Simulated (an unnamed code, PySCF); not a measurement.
Molecule: C5H11O, charge 0, multiplicity 2. It need not be the lowest isomer of its formula. 
Coordinates optimised at B3LYP-D3(BJ)/def2-TZVP (unnamed code):
SMILES: CC(C)[CH]CO
```xyz
17

C     -1.9829     0.9812     0.6883
C     -0.9020    -0.0914     0.5436
C     -1.4911    -1.3758    -0.0777
C      0.2670     0.4121    -0.2321
C      1.5491    -0.3229    -0.2810
O      2.6039     0.5872    -0.5956
H     -2.3727     1.2672    -0.2920
H     -1.5857     1.8779     1.1663
H     -2.8197     0.6166     1.2870
H     -0.5495    -0.3618     1.5491
H     -2.3216    -1.7492     0.5260
H     -1.8641    -1.1767    -1.0850
H     -0.7423    -2.1666    -0.1458
H      0.1464     1.2415    -0.9194
H      1.7328    -0.8213     0.6831
H      1.5110    -1.1225    -1.0431
H      3.3935     0.0785    -0.8068
```
Charge 0, spin multiplicity 2.


Quantity: enthalpy of formation at 298 K (from the atomisation energy, B3LYP-D3(BJ)/def2-TZVP harmonic zero-point and thermal terms from PySCF, and the atoms' enthalpies of formation in the G2/97 table; no spin-orbit terms, and no core term in the frozen-core levels), in kcal/mol. Cores are frozen in the correlated levels unless marked. Open shells are spin-unrestricted. Spin-orbit coupling is left out. Non-relativistic unless marked X2C. The coupled-cluster limit lacks core correlation, which all-electron functionals hold. CBS(X,Y): correlation extrapolated as X^-3; Hartree-Fock from the larger set. The bracket is a focal-point correction in the basis named.

```tsv
level	program	enthalpy of formation at 298 K (kcal/mol)	minus last row
HF/6-31G*	unnamed code	384.3	407.3
HF/cc-pVDZ	unnamed code	398.3	421.3
PBE/def2-TZVPD	unnamed code	-48.6	-25.6
revPBE-D3(BJ)/def2-TZVPD	unnamed code + dftd3	-15.5	7.5
revPBE-D4/def2-TZVPD	unnamed code + dftd4	-20.2	2.8
revPBE/def2-TZVPD	unnamed code	5.1	28.1
B3LYP/def2-TZVPD	unnamed code	-11.5	11.5
PBE0/def2-TZVP	unnamed code	-26.6	-3.6
r2SCANh-D4/def2-TZVPD	unnamed code + dftd4	-21.4	1.6
CAM-B3LYP/def2-TZVPD	unnamed code	-24.4	-1.4
B2GP-PLYP/def2-TZVPD	unnamed code	1.1	24.1
B2PLYP-D3(BJ)/def2-TZVPD	unnamed code + dftd3	-7.8	15.2
RPA@PBE/cc-pVTZ	unnamed code	78.1	101.1
MP2/6-31G*	unnamed code	100.5	123.5
RI-MP2/cc-pVTZ	unnamed code	-2.6	20.4
RI-MP2/cc-pVQZ	unnamed code	-24.8	-1.8
CCSD/6-31G	unnamed code	202.8	225.8
CCSD(T)/6-31G	unnamed code	195.6	218.6
CCSD(T)/cc-pVTZ	unnamed code	13.8	36.8
X2C-CCSD(T)/cc-pVTZ-DK	unnamed code	15.0	38.0
RI-MP2/CBS(cc-pVTZ,cc-pVQZ)+[CCSD(T)-MP2]/cc-pVTZ	unnamed code	-23.0	0.0
```
